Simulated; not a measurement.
1T (CdI2-type) VS2, treated with PBE (PAW).

Numerical settings: plane-wave cutoff 520 eV, spin-polarised start, scalar-relativistic PAW data made under PBE.

Computed at the level's own relaxed cell.

Problem. What does this level give for the equilibrium volume per atom?

Solution. 
* **equilibrium volume per atom**: 19.95 Å³/atom

Note: the magnetic order was assumed, not searched for or taken from measurement; the cell comes from a level without a dispersion term, which matters for the spacing of layers, chains or molecules; the relaxation could not lower the start's symmetry, so the cell can be a saddle point above a distorted one; the cell has widely spaced layers and the level no dispersion term, so their spacing and the moduli can rest on weak binding.

Computed values are for the static lattice.

Computing time: roughly 50 core-minutes.
